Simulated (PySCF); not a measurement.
# doublet CH5N+: levels of theory compared

Aim: a comparison of 6 runs (U-r2SCAN/aug-cc-pVDZ, UBHLYP/aug-cc-pVDZ, UBLYP/aug-cc-pVDZ, UCAM-B3LYP/aug-cc-pVDZ, UM06-L/aug-cc-pVDZ, UPBE/aug-cc-pVDZ) of doublet CH5N+. 

The results are computed with PySCF 2.14.0.

1 further run of the same task is left out (set aside as unsound or not needed).

## (1) The molecule

The species is CH5N+ (7 atoms), meant as a doublet with charge +1. As SMILES of the parent species, `CN`. The shape is that of a PBE0-D4/def2-TZVP optimisation. That shape belongs to the parent species and isn't relaxed for this state.

Bond lengths: C1–N2 1.453 Å, C1–H3 1.100 Å, C1–H4 1.092 Å, C1–H5 1.092 Å, N2–H6 1.012 Å, N2–H7 1.012 Å. Angles: C1–N2–H6 110.6°, C1–N2–H7 110.6°, N2–C1–H3 115.4°, N2–C1–H4 109.4°, N2–C1–H5 109.4°, H6–N2–H7 106.7°, H3–C1–H4 107.7°, H3–C1–H5 107.7°, H4–C1–H5 106.9°.

## (2) A single-point energy at U-r2SCAN/aug-cc-pVDZ (run 1)

input.py

```python
from pyscf import gto, dft

molecule = gto.Mole()
molecule.atom = '''
C       -0.473800      -0.138400      -0.281500
N        0.801600       0.390900       0.170500
H       -0.984400      -0.806400       0.427500
H       -0.327200      -0.690700      -1.212500
H       -1.150500       0.689300      -0.505500
H        1.448000      -0.360600       0.373500
H        0.686300       0.915800       1.027900
'''
molecule.spin = 1
molecule.verbose = 3
molecule.max_memory = 1860
molecule.basis = 'aug-cc-pvdz'
molecule.charge = 1
molecule.build()

calc0 = dft.UKS(molecule, xc='r2scan')
calc0.conv_tol = 1e-10
calc0.grids.level = 5
calc0.kernel()
if not calc0.converged:
    calc0 = calc0.newton().run(calc0.mo_coeff, calc0.mo_occ)

energy = calc0.e_tot
print('E = %.10f Eh' % energy)
```

The run is started by

```console
$ OMP_NUM_THREADS=1 python input.py
```

Output:

```text
WARN: HOMO -0.300550016255995 >= LUMO -0.300550016255994

converged SCF energy = -95.4610958121267  <S^2> = 0.7555002  2S+1 = 2.0054927
E = -95.4610958121 Eh
```

Wall time 57 s (1 thread of Arm Neoverse V1, shared host); peak memory 0.52 GiB.

## (3) The energy at UBHLYP/aug-cc-pVDZ (run 2)

job.py

```python
from pyscf import gto, dft

molecule = gto.M(
    atom=[
    ('C', (-0.473800, -0.138400, -0.281500)),
    ('N', (0.801600, 0.390900, 0.170500)),
    ('H', (-0.984400, -0.806400, 0.427500)),
    ('H', (-0.327200, -0.690700, -1.212500)),
    ('H', (-1.150500, 0.689300, -0.505500)),
    ('H', (1.448000, -0.360600, 0.373500)),
    ('H', (0.686300, 0.915800, 1.027900)),
],
    max_memory=1860,
    spin=1,
    verbose=3,
    basis='aug-cc-pvdz',
    charge=1,
)

mf = dft.UKS(molecule)
mf.xc = 'bhandhlyp'
mf.grids.level = 5
mf.conv_tol = 1e-10
mf.kernel()
if not mf.converged:
    mf = mf.newton().run(mf.mo_coeff, mf.mo_occ)

etot = mf.e_tot
print('E(%s) = %.9f' % ('BHLYP', etot))
```

The run is started by

```console
$ OMP_NUM_THREADS=1 python job.py
```

Output:

```text
converged SCF energy = -95.459061877637  <S^2> = 0.75607542  2S+1 = 2.0060662
E(BHLYP) = -95.459061878
```

Wall time 25 s (1 thread of Arm Neoverse V1, shared host); peak memory 0.45 GiB.

Runs 3 to 4 aren't shown in full; the table further down has their settings and results.

## (4) The energy at UM06-L/aug-cc-pVDZ (run 5)

calc.py

```python
from pyscf import gto, dft

molecule = gto.Mole()
molecule.atom = '''
C   -0.473800  -0.138400  -0.281500
N    0.801600   0.390900   0.170500
H   -0.984400  -0.806400   0.427500
H   -0.327200  -0.690700  -1.212500
H   -1.150500   0.689300  -0.505500
H    1.448000  -0.360600   0.373500
H    0.686300   0.915800   1.027900
'''
molecule.basis = 'aug-cc-pvdz'
molecule.spin = 1
molecule.charge = 1
molecule.max_memory = 1860
molecule.verbose = 3
molecule.build()

ks = dft.UKS(molecule, xc='m06-l')
ks.grids.level = 5
ks.conv_tol = 1e-10
ks.kernel()
if not ks.converged:
    ks = ks.newton().run(ks.mo_coeff, ks.mo_occ)

e_tot = ks.e_tot
print('E = %.10f Eh' % e_tot)
```

The run is started by

```console
$ OMP_NUM_THREADS=1 python calc.py
```

Output:

```text
converged SCF energy = -95.5043438919604  <S^2> = 0.75475911  2S+1 = 2.0047535
E = -95.5043438920 Eh
```

It took 57 s on 1 thread of Arm Neoverse V1, shared host; peak memory 0.52 GiB.

## (5) The energy at UPBE/aug-cc-pVDZ (run 6)

run.py

```python
from pyscf import gto, dft

system = gto.M(
    atom='''
C     -0.895352    -0.261538    -0.531958
N      1.514804     0.738694     0.322198
H     -1.860246    -1.523875     0.807858
H     -0.618318    -1.305234    -2.291293
H     -2.174130     1.302588    -0.955257
H      2.736323    -0.681435     0.705813
H      1.296919     1.730611     1.942449
''',
    verbose=4,
    unit='bohr',
    charge=1,
    spin=1,
    max_memory=1860,
    basis='aug-cc-pvdz',
)

mf = dft.UKS(system, xc='pbe')
mf.grids.level = 5
mf.conv_tol = 1e-10
mf.kernel()
if not mf.converged:
    mf = mf.newton().run(mf.mo_coeff, mf.mo_occ)

energy = mf.e_tot
print('E = %.10f Eh' % energy)
```

The run is started by

```console
$ OMP_NUM_THREADS=1 python run.py
```

Output:

```text
PySCF version 2.14.0

[... 59 lines left out ...]
WARN: HOMO -0.291285024314232 >= LUMO -0.291285024314233
[... 46 lines left out ...]
converged SCF energy = -95.3904251984579  <S^2> = 0.75266072  2S+1 = 2.002659
E = -95.3904251985 Eh
```

Run time: 22 s. Hardware: 1 thread of Arm Neoverse V1, shared host; peak memory 0.46 GiB.

## (6) All runs side by side

```csv
run,level,energy (Eh),HOMO energy (eV),LUMO energy (eV),⟨S²⟩,wall time
1,U-r2SCAN/aug-cc-pVDZ,-95.461096,-16.06,-12.92,0.756,57 s
2,UBHLYP/aug-cc-pVDZ,-95.459062,-18.79,-10.75,0.756,25 s
3,UBLYP/aug-cc-pVDZ,-95.471648,-15.45,-13.53,0.753,22 s
4,UCAM-B3LYP/aug-cc-pVDZ,-95.461557,-18.71,-11.04,0.755,33 s
5,UM06-L/aug-cc-pVDZ,-95.504344,-15.88,-13.11,0.755,57 s
6,UPBE/aug-cc-pVDZ,-95.390425,-15.55,-13.54,0.753,22 s
```

## (7) Results

| quantity | value |
| --- | --- |
| run 6: total energy | -95.39043 Eh |
| run 6: HOMO energy (highest over α and β) | -15.55 eV |
| run 6: LUMO energy (lowest over α and β) | -13.54 eV |
| run 6: ⟨S²⟩ | 0.753 |

In words: Totals of different functionals can't be ranked against each other. All runs together took 3.6 min, the longest 57 s.
